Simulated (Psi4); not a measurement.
**C3H3O− (SMILES [O-]C1=CC1): a chain of runs**

We compute a geometry optimisation (SVWN-RPA/STO-3G), then vibrational wavenumbers, then the energy (MP2-F12/cc-pVDZ-F12) of C3H3O−. 

The results are computed with Psi4 1.11.

## Step 1: The structure to begin with

The species is C3H3O− (7 atoms), meant as a singlet with charge -1. As SMILES, `[O-]C1=CC1`. The coordinates come from a GFN2-xTB relaxation. The run starts from this shape.

Bond lengths: O1–C2 1.246 Å, C2–C3 1.318 Å, C2–C4 1.535 Å, C3–C4 1.497 Å, C3–H5 1.069 Å, C4–H6 1.102 Å, C4–H7 1.103 Å. Some angles: O1–C2–C3 155.7°, O1–C2–C4 141.6°, C3–C2–C4 62.8°, C2–C3–C4 65.7°, C2–C4–C3 51.5°, C2–C3–H5 153.6°, C4–C3–H5 140.7°, C2–C4–H6 121.2°, C2–C4–H7 121.0°, C3–C4–H6 120.7°.

## Step 2: A geometry optimisation at SVWN-RPA/STO-3G (density fitting) (run 1)

Input file input.in:

```
memory 1600 mb

molecule {
  -1 1
  O     -2.86370987    -2.40677409     1.45694105
  C     -0.99376917    -1.26282838     0.59717235
  C      1.34928335    -1.03332114    -0.21828226
  C     -0.13417055     1.37530488    -0.24796986
  H      3.18258225    -1.74716519    -0.68035810
  H      0.25380912     2.87996151     1.13927809
  H     -0.79404402     2.19480351    -2.04678126
  units au
}

set {
  basis STO-3G
  geom_maxiter 60
}

e_tot, wfn = opt('svwn', return_wfn=True)
```

The run is started by

```bash
$ psi4 input.in input.out -n 1
```

input.out:

```text
[...]
  Running in c1 symmetry.
[...]
  Nuclear repulsion =  101.212379301921459
[...]
  Multiplicity = 1
[...]
  Nalpha       = 15
  Nbeta        = 15
[...]
    Number of basis functions: 23
[...]
   @DF-RKS iter   1:  -187.56512592768141   -1.12138e+00   1.20982e-02 ADIIS/DIIS
[...]
   @DF-RKS iter   8:  -187.62309153363947   -8.52651e-14   1.03130e-09 DIIS
[...]
  @DF-RKS Final Energy:  -187.62309153363947
   => Energetics <=
    Nuclear Repulsion Energy =             99.1461056020050506
    One-Electron Energy =                -462.6763945719899880
    Two-Electron Energy =                 201.3493796165336391
    DFT Exchange-Correlation Energy =     -25.4421821801881656
    Empirical Dispersion Energy =           0.0000000000000000
    VV10 Nonlocal Energy =                  0.0000000000000000
    Total Energy =                       -187.6230915336394673
[...]
  -Total Gradient:
     Atom            X                  Y                   Z
    ------   -----------------  -----------------  -----------------
       1        0.000065035181    -0.000012494885    -0.000003532557
       2       -0.000048597088     0.000012208396    -0.000026598021
       3        0.000013132774    -0.000014092837     0.000055857744
       4       -0.000034065660     0.000034020043     0.000006300442
       5        0.000002836262     0.000016086668    -0.000035754862
       6        0.000010419268    -0.000014861196     0.000000265787
       7        0.000023891122    -0.000019860108    -0.000007428877
[...]
```

The script printed:

```text
Optimizer: Optimization complete!
```

Wall time 14 s (1 thread of Intel Xeon Platinum 8259CL at 2.50GHz (Skylake/Cascade Lake), shared host); peak memory 0.27 GiB.

The path in brief:

```csv
step,energy from the first frame kept (eV),largest force (eV/Å)
0,0.0000,2.0383
1,-0.1205,0.4307
2,-0.1244,0.2301
3,-0.1259,0.0676
4,-0.1261,0.0264
5,-0.1261,0.0034
```

After the run. Bond lengths: O1–C2 1.268 Å, C2–C3 1.354 Å, C2–C4 1.600 Å, C3–C4 1.491 Å, C3–H5 1.087 Å, C4–H6 1.111 Å, C4–H7 1.111 Å. Some angles: O1–C2–C3 157.8°, O1–C2–C4 142.2°, C3–C2–C4 60.0°, C2–C3–C4 68.2°, C2–C4–C3 51.8°, C2–C3–H5 151.2°, C4–C3–H5 140.6°, C2–C4–H6 121.4°, C2–C4–H7 121.3°, C3–C4–H6 121.4°.

## Step 3: The harmonic vibrations at SVWN-RPA/STO-3G (density fitting) (run 2)

Input file calc.dat:

```
memory 1.6 GB

molecule {
  -1 1
  O     -1.544177    -1.305128     0.787039
  C     -0.536053    -0.690951     0.324724
  C      0.728826    -0.519222    -0.126331
  C     -0.043755     0.756411    -0.146601
  H      1.713041    -0.908772    -0.372835
  H      0.158531     1.566634     0.586547
  H     -0.396429     1.204043    -1.100610
  units angstrom
}

set {
  basis                      STO-3G
  t                          298.15
  rotational_symmetry_number 1
}

frequencies('svwn')
print_variables()
```

The run is started by

```bash
$ psi4 -n 1 calc.dat calc.out
```

calc.out:

```text
[...]
  Running in c1 symmetry.
[...]
  Nuclear repulsion =   99.146108129724411
[...]
  Multiplicity = 1
[...]
  Nalpha       = 15
  Nbeta        = 15
[...]
    Number of basis functions: 23
[...]
   @DF-RKS iter   1:  -187.57049102265330   -1.24983e+00   1.20360e-02 DIIS/ADIIS
[...]
  -Total Gradient:
     Atom            X                  Y                   Z
    ------   -----------------  -----------------  -----------------
       1        0.000065663345    -0.000012216248    -0.000003806636
       2       -0.000049799542     0.000011845038    -0.000026101833
       3        0.000013681177    -0.000014046278     0.000055635560
       4       -0.000034007982     0.000034351681     0.000006331134
       5        0.000002802980     0.000016073299    -0.000035745507
       6        0.000010387327    -0.000015029849     0.000000194204
       7        0.000023924541    -0.000019971304    -0.000007397272
[...]
   @DF-RKS iter  11:  -187.62309153373644   -1.42109e-13   1.85159e-09 DIIS
[...]
  @DF-RKS Final Energy:  -187.62309153373644
   => Energetics <=
    Nuclear Repulsion Energy =             99.1461081297244249
    One-Electron Energy =                -462.6763989975638651
    Two-Electron Energy =                 201.3493815673369625
    DFT Exchange-Correlation Energy =     -25.4421822332339680
    Empirical Dispersion Energy =           0.0000000000000000
    VV10 Nonlocal Energy =                  0.0000000000000000
    Total Energy =                       -187.6230915337364422
[...]
  ==> Harmonic Vibrational Analysis <==
[...]
  Freq [cm^-1]                 251.5451            488.9006            520.7907
[...]
  Freq [cm^-1]                 743.6254            963.5966            977.6833
[...]
  Freq [cm^-1]                1049.2778           1181.8817           1246.7775
[...]
```

The script printed:

```text
Warning: used thermodynamics relations inappropriate for low-frequency modes: ['251.5451' '488.9006' '520.7907']
```

It took 20 s on 1 thread of Intel Xeon Platinum 8259CL at 2.50GHz (Skylake/Cascade Lake), shared host; peak memory 0.25 GiB.

## Step 4: The energy at MP2-F12/cc-pVDZ-F12 (density fitting, density fitting for correlation) (run 3)

Input file c3h3o.xyz:

```xyz
7
C3H3O
O     -1.544177    -1.305128     0.787039
C     -0.536053    -0.690951     0.324724
C      0.728826    -0.519222    -0.126331
C     -0.043755     0.756411    -0.146601
H      1.713041    -0.908772    -0.372835
H      0.158531     1.566634     0.586547
H     -0.396429     1.204043    -1.100610
```

Input file job.py:

```python
import psi4

psi4.set_memory('1600 MB')
psi4.set_num_threads(1)
psi4.set_output_file('output.dat', False)

with open('c3h3o.xyz') as f:
    atoms = ''.join(f.readlines()[2:])
geom = psi4.geometry('-1 1\n' + atoms + '')

psi4.set_options({
    'reference': 'rhf',
    'freeze_core': True,
})

result = psi4.energy('mp2-f12/cc-pVDZ-F12')
print(f'mp2-f12/cc-pVDZ-F12 energy: {result:.10f} Eh')
```

The run is started by

```bash
$ python job.py
```

output.dat:

```text
[...]
  Running in c1 symmetry.
[...]
  Nuclear repulsion =   99.146108129724411
[...]
  Multiplicity = 1
[...]
  Nalpha       = 15
  Nbeta        = 15
[...]
    Number of basis functions: 147
[...]
   @DF-RHF iter   1:  -190.00090321159124   -7.84176e-01   3.91346e-03 ADIIS/DIIS
[...]
   @DF-RHF iter  13:  -190.16666510455161   -1.01181e-11   5.86176e-09 DIIS
[...]
    Orbital Energies [Eh]
    ---------------------
    Doubly Occupied:
       1A    -20.298550     2A    -11.108946     3A    -11.036623
       4A    -11.006849     5A     -1.107337     6A     -0.903536
       7A     -0.608840     8A     -0.512872     9A     -0.419697
      10A     -0.388796    11A     -0.344463    12A     -0.282619
      13A     -0.254812    14A     -0.137729    15A     -0.091954
[...]
  @DF-RHF Final Energy:  -190.16666510455161
   => Energetics <=
    Nuclear Repulsion Energy =             99.1461081297244107
    One-Electron Energy =                -461.6183005293715951
    Two-Electron Energy =                 172.3055272950955441
    Total Energy =                       -190.1666651045516119
[...]
 Multipole Moments:
 ------------------------------------------------------------------------------------
     Multipole            Electronic (a.u.)      Nuclear  (a.u.)        Total (a.u.)
 ------------------------------------------------------------------------------------
 L = 1.  Multiply by 2.5417464519 to convert [e a0] to [Debye]
 Dipole X            :         -1.7612022            2.4725004            0.7112982
 Dipole Y            :         -2.4674226            2.9908657            0.5234431
 Dipole Z            :          1.1079308           -1.4583129           -0.3503821
 Magnitude           :                                                    0.9501081
[...]
```

On the terminal:

```text
mp2-f12/cc-pVDZ-F12 energy: -191.0016826605 Eh
```

Wall time 1.9 min (1 thread of Intel Xeon Platinum 8259CL at 2.50GHz (Skylake/Cascade Lake), shared host); peak memory 5.6 GiB.

## Step 5: Outcome

| quantity | value |
| --- | --- |
| run 1, SVWN-RPA/STO-3G: total energy at the end | -187.62309 Eh |
| run 1, SVWN-RPA/STO-3G: HOMO energy | 6.07 eV |
| run 1, SVWN-RPA/STO-3G: LUMO energy | 11.59 eV |
| run 1, SVWN-RPA/STO-3G: HOMO–LUMO gap (to an unbound level, set by the basis) | 5.53 eV |
| run 2, SVWN-RPA/STO-3G: lowest harmonic wavenumber | 252 cm⁻¹ |
| run 2, SVWN-RPA/STO-3G: highest harmonic wavenumber | 3410 cm⁻¹ |
| run 2, SVWN-RPA/STO-3G: zero-point energy | 133.6 kJ/mol |
| run 2, SVWN-RPA/STO-3G: ideal-gas entropy at 298.15 K (symmetry number 1 as used) | 64.9 cal/(mol K) |
| run 3, MP2-F12/cc-pVDZ-F12: total energy | -191.00168 Eh |
| run 3, MP2-F12/cc-pVDZ-F12: HOMO energy (Hartree–Fock orbitals) | -2.50 eV |
| run 3, MP2-F12/cc-pVDZ-F12: LUMO energy (Hartree–Fock orbitals) | 4.59 eV |
| run 3, MP2-F12/cc-pVDZ-F12: HOMO–LUMO gap (to an unbound level, set by the basis) | 7.09 eV |
| run 3, MP2-F12/cc-pVDZ-F12: correlation energy (4 core orbitals frozen) | -823.6 mEh |

The optimisation (run 1, SVWN-RPA/STO-3G) took 6 steps and changed the energy by -0.126 eV. The HOMO (run 1, SVWN-RPA/STO-3G) lies at positive energy, 6.07 eV; only total energies tell whether the electron is bound. All 15 modes (run 2, SVWN-RPA/STO-3G) are real, so the shape is a minimum at this level. The HOMO (run 2, SVWN-RPA/STO-3G) lies at positive energy, 6.07 eV; only total energies tell whether the electron is bound.
